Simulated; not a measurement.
Program: an electronic-structure code.

input.yaml

```yaml
crystal:
  periodic: [false, false, false]
  atoms:
    - { symbol: C, position_ang: [0.293162, 1.818685, 0.873265] }
    - { symbol: C, position_ang: [0.312322, 0.916115, -0.109449] }
    - { symbol: C, position_ang: [0.475632, -0.56477, 0.096209] }
    - { symbol: C, position_ang: [-0.556061, -1.415446, -0.629803] }
    - { symbol: F, position_ang: [-0.529208, -1.138008, -1.975347] }
    - { symbol: Cl, position_ang: [-2.240289, -1.121669, -0.016741] }
    - { symbol: H, position_ang: [0.376566, 1.527047, 1.924878] }
    - { symbol: H, position_ang: [0.192982, 2.885569, 0.660967] }
    - { symbol: H, position_ang: [0.220085, 1.242412, -1.150622] }
    - { symbol: H, position_ang: [1.454745, -0.888643, -0.306317] }
    - { symbol: H, position_ang: [0.459349, -0.823546, 1.166079] }
    - { symbol: H, position_ang: [-0.382384, -2.492846, -0.499019] }
basis:
  gaussian: { orbitals: cc-pVDZ }
hamiltonian:
  xc: b3lyp
neb:
  order_check: false
  images: 5
  f_tol: 0.03
  max_iterations: 8
  initial_path: linear
  final_atoms:
    - { symbol: C, position_ang: [0.29036178, 1.81813835, 0.87200987] }
    - { symbol: C, position_ang: [0.31433125, 0.91603967, -0.11102499] }
    - { symbol: C, position_ang: [0.476843, -0.56479544, 0.09615714] }
    - { symbol: C, position_ang: [-0.55679538, -1.41448144, -0.6282385] }
    - { symbol: F, position_ang: [-0.5320677, -1.13520724, -1.97389525] }
    - { symbol: Cl, position_ang: [-2.23904115, -1.12094546, -0.01198927] }
    - { symbol: H, position_ang: [0.37096862, 1.52463231, 1.92355772] }
    - { symbol: H, position_ang: [0.19303557, 2.88589069, 0.66088606] }
    - { symbol: H, position_ang: [0.22522059, 1.24121592, -1.15289223] }
    - { symbol: H, position_ang: [0.46150539, -0.82204716, 1.16642017] }
    - { symbol: H, position_ang: [1.45527621, -0.89166829, -0.30617581] }
    - { symbol: H, position_ang: [-0.38273718, -2.49187191, -0.5007149] }
  relax_end_points: true
```

Launched with:

```bash
$ dft run input.yaml --threads 2 --pin off --max-ram 3072MiB --backend cpu --events-out ev --progress --plain --runs-dir out
```

Does this input run?

The program refused the input.

```
Error: invalid value for `basis.gaussian`: such a run doesn't read neb.relax_end_points; remove what it names
```

The B3LYP/cc-pVDZ path search behind this (12 atoms in its input) lasted 0.03 s of wall time on 2 threads of Intel Xeon Platinum 8259CL (Skylake/Cascade Lake). The host was shared, and the program was a development build.
